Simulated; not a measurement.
One start relaxed at several levels (unnamed code in def2-TZVP; correlated levels with the program's default frozen cores; the program runs unrestricted): HN, multiplicity 5.

```xyz
2

N      0.5021     0.0106    -0.0207
H     -0.5021    -0.0106     0.0207
```
Charge 0, spin multiplicity 5.

MP2 started from a stationary point reached with r2SCANh/def2-TZVP; CCSD(T) started from a stationary point reached with r2SCANh/def2-TZVP. Bonds are judged by distance (1.2 times the sum of covalent radii, 1.32 for bridging hydrogen, 1.5 where pieces are held stiffly; atoms across a flat four-ring of two O, N, S or halogen bridges, and doubly bridged s-block atoms, are not joined).

The multiplicity alone is fixed; the levels may sit in different spatial states.

```csv
level,first stationary point,lowering from it (kcal/mol),final structure,point group,lowest mode (cm⁻¹),"rough cost (core-s, shared machine)"
r2SCANh,shallow minimum of a very loose contact (lowest mode 32 cm⁻¹),0.0,separated N + H (closest contact N···H 3.9 Å),C∞v,32,5
CAM-B3LYP,shallow minimum of a very loose contact (lowest mode 15 cm⁻¹),0.0,separated N + H (closest contact N···H 5.3 Å),C∞v,15,4
MP2,shallow minimum of a very loose contact (lowest mode 58 cm⁻¹),0.0,separated N + H (closest contact N···H 3.9 Å),C∞v,58,2 (from a pre-relaxed start)
CCSD(T),shallow minimum of a very loose contact (lowest mode 58 cm⁻¹),0.0,separated N + H (closest contact N···H 3.9 Å),C∞v,58,10 (from a pre-relaxed start)
```

Which piece holds the spin is not read from the run. Distances between the pieces and their soft modes are only loosely converged.
r2SCANh: At this level the state lies 82.5 kcal/mol above the end found at multiplicity 3.
r2SCANh, CAM-B3LYP: At the end point <S²> = 6.00.
CAM-B3LYP: At this level the state lies 86.2 kcal/mol above the end found at multiplicity 3.
MP2: At this level the state lies 74.3 kcal/mol above the end found at multiplicity 3.
MP2, CCSD(T): At the end point <S²> of the reference = 6.01.
CCSD(T): At this level the state lies 77.3 kcal/mol above the end found at multiplicity 3.
